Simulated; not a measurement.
An input meant for the cluster S₄ (charge 0, singlet; with a point charge).

```yaml
crystal:
  periodic: [false, false, false]
  atoms:
    - {symbol: S, position_ang: [-0.373041, 1.780582, 0.067643]}
    - {symbol: Xx, position_ang: [0.015316, -1.378840, -0.016963]}
    - {symbol: S, position_ang: [-1.357804, 0.163107, 0.178296]}
    - {symbol: S, position_ang: [1.715529, -0.564848, -0.228976]}
basis:
  gaussian: {orbitals: "6-31G*", fitting: {mean_field: cc-pVTZ-jkfit}, point_charges: [{charge: 0.50, position_ang: [5.971, 0.777, -0.251]}]}
hamiltonian: {xc: {name: wB97M-V}}
scf: {omitted_lower_state_checks: [starts]}
```

```sh
$ dft run in.yaml --threads 4 --pin off --events-out ev --progress --plain --max-ram 3916MiB
```

(1) Predict how the program answers.

Results:

(1) The program refused the input. An element symbol is wrong.
```
Error: YAML parse error: error: line 5 column 16: `Xx` is not an element symbol (H … Og, case-exact)
 --> <input>:5:16
3 |   atoms:
4 |     - {symbol: S, position_ang: [-0.373041, 1.780582, 0.067643]}
5 |     - {symbol: Xx, position_ang: [0.015316, -1.378840, -0.016963]}
6 |     - {symbol: S, position_ang: [-1.357804, 0.163107, 0.178296]}
7 |     - {symbol: S, position_ang: [1.715529, -0.564848, -0.228976]}
```

Time and hardware: the run behind this (4 atoms in its input) lasted 0.05 s of wall time on 4 threads of Arm Neoverse V1. The host was shared with other jobs. The program was a development build.
